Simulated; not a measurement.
System: C₃H₇O, net charge 0, doublet state. SMILES: [CH2]COC
Geometry from a B3LYP-D3(BJ)/def2-TZVP optimisation:
```xyz
11

O     -0.0463    -0.6730     0.0909
C     -0.0529     0.7325    -0.0547
C      1.2330    -1.2347    -0.0943
C     -1.4238     1.2502     0.1161
H      0.6345     1.1953     0.6759
H      0.3490     1.0038    -1.0511
H      1.1365    -2.3116     0.0333
H      1.6218    -1.0264    -1.0999
H      1.9514    -0.8503     0.6417
H     -2.2625     0.5707     0.0934
H     -1.5973     2.3147     0.1765
```
Charge 0, spin multiplicity 2.

Wanted: enthalpy of formation at 298 K, in kcal/mol. Set-up: LANL2DZ all-electron up to Ne; open shells spin-unrestricted; spin-orbit terms left out; valence correlation only; no dispersion term unless named; non-relativistic. CBS(X,Y): correlation extrapolated as X^-3; Hartree-Fock from the larger set. The bracket is a focal-point correction in the basis named. First-principles rows: single points at B3LYP-D3(BJ) geometries, with unscaled harmonic terms from B3LYP/6-31G* at its own minima, enthalpies of formation by atomisation with measured atoms.

| species | coefficient | E at B3LYP/LANL2DZ, Eh | E at PBE/def2-TZVPD, Eh | H(298 K) - E, kcal/mol |
|---|---|---|---|---|
| [CH2]COC | +1 | -193.64310 | -193.49623 | 62.81 |
| C atom | -3 | -37.85342 | -37.79605 | - |
| H atom | -7 | -0.49891 | -0.49962 | - |
| O atom | -1 | -75.08172 | -75.01069 | - |

The atoms take no thermal term, since their enthalpies of formation at 0 K are used: the result is the sum of coefficient times E, plus the molecule's thermal term, plus number times (enthalpy of formation minus H(298) - H(0)) over the atoms. Measured values of the atoms (G2/97 table in ASE), kcal/mol:

```json
[
 {"atom": "C", "number": "3", "enthalpy of formation of the gas at 0 K": "169.98", "H(298) - H(0) of the element's standard state": "0.25"},
 {"atom": "H", "number": "7", "enthalpy of formation of the gas at 0 K": "51.63", "H(298) - H(0) of the element's standard state": "1.01"},
 {"atom": "O", "number": "1", "enthalpy of formation of the gas at 0 K": "58.99", "H(298) - H(0) of the element's standard state": "1.04"}
]
```

Coupled cluster is a level with limits of its own, used here on species with T1 under 0.025 (0.045 for open shells) and stable references: RI-MP2/CBS(cc-pVTZ,cc-pVQZ)+[CCSD(T)-MP2]/cc-pVDZ. Value to compare with, RI-MP2/CBS(cc-pVTZ,cc-pVQZ)+[CCSD(T)-MP2]/cc-pVDZ: -2.5 kcal/mol. 1 Eh = 627.5095 kcal/mol.

Compute it at each level from the table, and compare with RI-MP2/CBS(cc-pVTZ,cc-pVQZ)+[CCSD(T)-MP2]/cc-pVDZ.


- B3LYP/LANL2DZ: the sum of coefficient times E is -1.50875 Eh, or -946.75 kcal/mol; the thermal terms add 62.81; the atoms' measured terms add 921.48. Result: 37.5 kcal/mol. Its difference against RI-MP2/CBS(cc-pVTZ,cc-pVQZ)+[CCSD(T)-MP2]/cc-pVDZ is 40.0 kcal/mol.
- PBE/def2-TZVPD: the sum of coefficient times E is -1.60005 Eh, or -1004.05 kcal/mol; the thermal terms add 62.81; the atoms' measured terms add 921.48. Result: -19.8 kcal/mol. Its difference against RI-MP2/CBS(cc-pVTZ,cc-pVQZ)+[CCSD(T)-MP2]/cc-pVDZ is -17.3 kcal/mol.
